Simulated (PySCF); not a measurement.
Species: 1-pentyne, C5H8.
Cartesian coordinates in Å at the PBE0-D3(BJ)/def2-SVP level; atoms count from 1:
```xyz
13
C5H8 angstrom
C      3.0153    0.0060   -0.3742
C      1.8298   -0.2357   -0.4290
C      0.3984   -0.5039   -0.4759
C     -0.4294    0.4262    0.4153
C     -1.9167    0.1250    0.3459
H      4.0670    0.2180   -0.3277
H      0.0515   -0.4211   -1.5212
H      0.2197   -1.5538   -0.1831
H     -0.0697    0.3367    1.4534
H     -0.2365    1.4694    0.1162
H     -2.1333   -0.9063    0.6679
H     -2.4930    0.8027    0.9929
H     -2.3021    0.2373   -0.6803
```

Computed, not measured: core-valence-separated Tamm–Dancoff BHandHLYP/aug-pcX-1 (pcseg-1 on H) in PySCF, non-relativistic, gas phase, PBE0-D3(BJ)/def2-SVP geometry. BHandHLYP without relativity tends to put these K edges a few eV too low, so spacings mean more than positions.

The lowest roots of each edge with f over 0.003 (five at most, numbered afresh; weaker and dark ones are left out), with transition dipoles (au) in the frame of the coordinates:

| root | edge | E (eV) | μx | μy | μz |
| --- | --- | --- | --- | --- | --- |
| 1 | C | 283.65 | 0.0174 | -0.0753 | -0.0658 |
| 2 | C | 283.74 | 0.0120 | -0.0806 | 0.0952 |
| 3 | C | 283.77 | 0.0029 | -0.0198 | 0.0234 |
| 4 | C | 283.74 | -0.0133 | 0.0592 | 0.0518 |
| 5 | C | 285.34 | 0.0352 | 0.0071 | 0.0016 |

What are the oscillator strengths?

f = (2/3) ΔE |μ|², with ΔE in hartree (27.2114 eV):

```
root  ΔE (Eh)  |μ|² (au)      f  core hole on
   1  10.4239   0.010314  0.072            C1
   2  10.4272   0.015705  0.109       C1 + C2
   3  10.4282   0.000949  0.007       C1 + C2
   4  10.4273   0.006373  0.044            C2
   5  10.4860   0.001293  0.009            C5
```

Molecules are fixed in this frame and the field points along (1, 1, 0)/√2. What effective strengths 3 f cos²θ do the roots have (θ between field and μ)?

root 1 (C1): 0.035, root 2 (C1 + C2): 0.049, root 3 (C1 + C2): 0.003, root 4 (C2): 0.022, root 5 (C5): 0.019. Root 2 is the strongest. Averaged over all orientations cos²θ is 1/3, which gives f back.

One conformer stands for the species.

Timing: the PySCF run behind this (13 atoms in its input) needed 32 s (wall time) on one thread (processor not recorded).
